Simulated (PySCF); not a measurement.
CH$_{4}$O, charge -1, doublet, at the geometry of the source list (a state made from the parent by changing its charge; the spin is typed, not shown lowest) (in this run its highest filled SCF level lies above zero, so its values depend strongly on the basis, on diffuse functions most of all). Base run: B3LYP/6-31G** (PySCF).

Input for PySCF:
```python
from pyscf import gto, scf, dft

mol = gto.M(
    atom='''
C    -0.36290000    0.00740000    0.01720000
O     0.90680000   -0.43770000   -0.39480000
H    -0.49680000   -0.09510000    1.09940000
H    -1.08980000   -0.62370000   -0.49020000
H    -0.53830000    1.05070000   -0.26620000
H     1.58100000    0.09850000    0.03460000
''',
    basis='6-31g**',
    charge=-1,
    spin=1,
    verbose=4,
)

mf = dft.UKS(mol)
mf.xc = 'b3lyp'
mf.kernel()
```

Each row names what was changed in the base input (with any setting that the change needs).

```
change                                                                            ΔE vs base (mEh)  SCF cycles  <S^2>        outcome
--------------------------------------------------------------------------------  ----------------  ----------  -----  -------------
base                                                                                         0.000          11  0.751      converged
DIIS = EDIIS                                                                                     -          50      -  not converged
level_shift = 0.3 (with mf.max_cycle = 100)                                                  0.000          35  0.751      converged
diis = off; damp = 0.6 (with mf.diis_start_cycle = 200; with mf.max_cycle = 150)             0.000          27  0.751      converged
conv_tol = 1e-12                                                                             0.000          14  0.751      converged
DIIS = ADIIS                                                                                 0.000          17  0.751      converged
conv_tol = 1e-11                                                                             0.000          13  0.751      converged
diis = off; damp = 0.3 (with mf.diis_start_cycle = 200; with mf.max_cycle = 150)                 -         150      -  not converged
diis_space = 20                                                                              0.000          11  0.751      converged
diis_space = 4                                                                               0.000          13  0.751      converged
conv_tol = 1e-6                                                                              0.000           9  0.751      converged
conv_tol_grad = 1e-7                                                                         0.000          15  0.751      converged
init_guess = huckel                                                                          0.000          13  0.751      converged
```

Open shells are given as the SCF converged; they aren't shown to be the lowest states, and a large step between rows can be another state.
